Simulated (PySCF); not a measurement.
Molecule: SMILES CCCCS, C₄H₁₀S.

Geometry:
```tsv
atom	x (Å)	y (Å)	z (Å)
C1	-2.060	0.671	0.467
C2	-0.928	0.041	-0.328
C3	0.367	-0.079	0.466
C4	1.497	-0.705	-0.332
S5	3.038	-0.952	0.602
H6	-2.290	0.082	1.370
H7	-2.983	0.743	-0.127
H8	-1.798	1.689	0.798
H9	-0.742	0.633	-1.242
H10	-1.233	-0.961	-0.677
H11	0.679	0.923	0.814
H12	0.199	-0.676	1.379
H13	1.710	-0.124	-1.244
H14	1.218	-1.718	-0.666
H15	3.295	0.356	0.824
```

Geometry PBE0-D3(BJ)/def2-SVP throughout; GIAO in PySCF, gas phase, one conformer, non-relativistic; equivalent atoms averaged; functional PBE0.

**Question.** How do the shifts δ (against TMS, CS2 at the same level) depend on the basis set? (a selection of nuclei; ppm; last column core-seconds on shared hosts with different chips, so compare them loosely)

**Answer.** 
```csv
basis set,functions,C4,C3,C2,C1,S5,H13/H14,H11/H12,H9/H10,H15,core-s
STO-3G,39,31.3,30.7,26.5,20.2,-94.4,0.83,0.75,0.71,-0.78,3
6-31G,69,29.6,40.1,24.4,16.2,-86.8,2.33,1.58,1.45,0.62,5.8
pcSseg-0,69,30.2,40.9,24.9,17.8,-102.9,2.01,1.15,1.16,0.92,4.4
6-31G*,94,28.6,39.2,24.2,15.7,-50.9,2.21,1.54,1.34,1.20,8
def2-SVP,124,29.6,40.1,24.8,15.5,-64.4,1.98,1.23,1.06,0.86,10
cc-pVDZ,124,31.8,42.8,27.4,16.7,-75.8,2.10,1.32,1.15,1.03,8.4
pcSseg-1,142,30.8,43.0,26.4,16.3,-78.8,2.13,1.24,1.12,1.46,15
"6-311+G(2d,p)",203,31.5,43.2,26.4,15.3,-58.7,2.32,1.46,1.23,1.39,23
aug-cc-pVDZ,209,31.7,42.9,26.9,15.5,-70.3,2.33,1.54,1.30,1.30,17
def2-TZVP,221,31.7,44.2,27.4,16.2,-58.1,2.25,1.48,1.25,1.47,27
IGLO-III,284,31.8,45.3,27.7,16.3,-52.1,2.28,1.48,1.25,1.42,28
cc-pVTZ,294,31.4,43.6,27.0,16.0,-69.6,2.27,1.46,1.24,1.35,30
pcSseg-2,327,32.2,45.5,28.1,16.7,-61.7,2.27,1.45,1.24,1.51,38
```

**Question.** Which nucleus among those listed moves most, in ppm?

**Answer.** S5 (thiol sulfur): from -102.9 ppm with pcSseg-0 to -50.9 ppm with 6-31G*. The smallest spread is 0.73 ppm, at H9/H10. Proton shifts span only some 12 ppm, so a few tenths of a ppm matter as much there as several ppm in carbon.

**Question.** Taking the largest basis, pcSseg-2 (327 functions), as the yardstick, rank the others by their worst heavy-atom deviation.

**Answer.** 6-311+G(2d,p) 3.0 ppm (203 functions), def2-TZVP 3.6 ppm (221 functions), def2-SVP 5.4 ppm (124 functions), cc-pVTZ 7.8 ppm (294 functions), aug-cc-pVDZ 8.5 ppm (209 functions), IGLO-III 9.7 ppm (284 functions), 6-31G* 10.8 ppm (94 functions), cc-pVDZ 14.1 ppm (124 functions), pcSseg-1 17.0 ppm (142 functions), 6-31G 25.0 ppm (69 functions), STO-3G 32.7 ppm (39 functions), pcSseg-0 41.2 ppm (69 functions).

A small basis that lands close on one nucleus may do so by chance; judge by the trend and by all nuclei.

Hardware for the timed runs behind this: one thread of Arm Neoverse V1 or Arm Neoverse V2 (where recorded). Some machines were shared with other jobs.
